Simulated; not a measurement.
CH₂Cl₂, charge -1, doublet, at the geometry of the source list (a state made from the parent by changing its charge; the spin is typed, not shown lowest) (a gas-phase anion, which may not be bound at this level); CCSD(T)/6-31G** run with an electronic-structure code.

Input for the program:
Input:
```yaml
crystal:
  periodic: [false, false, false]
  atoms:
    - {symbol: Cl, position_ang: [-1.44920000, 0.86250000, -0.04120000]}
    - {symbol: C, position_ang: [-0.00220000, -0.15550000, 0.00900000]}
    - {symbol: Cl, position_ang: [1.47330000, 0.81980000, -0.05570000]}
    - {symbol: H, position_ang: [-0.00570000, -0.71150000, 0.94580000]}
    - {symbol: H, position_ang: [-0.01620000, -0.81530000, -0.85780000]}
basis:
  gaussian:
    orbitals: 6-31G__.json
total_charge: -1
magnetization: {spin_polarized: true, initial_magnetization: 1}
correlation: {method: ccsd_t}
```
The basis file holds 6-31G** in the JSON format of the Basis Set Exchange.

Task: Predict the main parts of the log of this run.

Result: 
```
Functional definition: HF
587 factors; integrals over basis functions are off by at most 5.4e-4 eV
mean field evaluation 1: about -26063.2444 eV, gradient 1.5e1 eV
mean field evaluation 2: about -26063.3638 eV, gradient 1.5e1 eV
mean field evaluation 4: about -26064.8137 eV, gradient 1.9e0 eV
mean field evaluation 8: about -26064.9316 eV, gradient 2.3e-1 eV
mean field evaluation 16: about -26064.3155 eV, gradient 9.1e0 eV
mean field evaluation 32: about -26061.3769 eV, gradient 1.1e1 eV
mean field evaluation 64: about -26062.3705 eV, gradient 3.8e-3 eV
mean field evaluation 96: about -26063.6264 eV, gradient 5.4e-1 eV
mean field evaluation 128: about -26061.7916 eV, gradient 1.4e-3 eV
mean field -26064.93421374 eV, -957.8686649079 hartree, gradient 3.3e-6 eV, S^2 0.764797; 5 other end points of the search recorded, 0 dependent functions left out
determinant -26064.93421374 eV, -957.8686649079 hartree, with singles and doubles -26077.11205060 eV, -958.3161921580 hartree
determinant -26063.63135540 eV, -957.8207857471 hartree, with singles and doubles -26075.90110215 eV, -958.2716906234 hartree
determinant -26062.37047311 eV, -957.7744491776 hartree, with singles and doubles -26074.63912177 eV, -958.2253136999 hartree
determinant -26061.79155730 eV, -957.7531744140 hartree, with singles and doubles -26073.98458319 eV, -958.2012598508 hartree
11 core orbitals not correlated
reference -26064.93421374 eV, -957.8686649079 hartree; 11, 10 occupied and 41, 42 virtual orbitals, 587 factors
second order -11.27921301 eV of doubles, -0.00000000 eV of singles
cycle   1  -12.17840875 eV  change   -5.7e-4 eV  update   1.8e-3
cycle   2  -12.17867183 eV  change   -2.6e-4 eV  update   1.3e-3
cycle   3  -12.17859985 eV  change    7.2e-5 eV  update   7.8e-4
cycle   4  -12.17853452 eV  change    6.5e-5 eV  update   3.5e-4
cycle   5  -12.17902703 eV  change   -4.9e-4 eV  update   7.7e-5
cycle   6  -12.17912951 eV  change   -1.0e-4 eV  update   2.8e-5
cycle   7  -12.17910437 eV  change    2.5e-5 eV  update   8.6e-6
cycle   8  -12.17909697 eV  change    7.4e-6 eV  update   2.7e-6
perturbative correction -0.33941402 eV, -0.0124732353 hartree
Total energy: -26077.45272473 eV, -958.3287117015 hartree
```
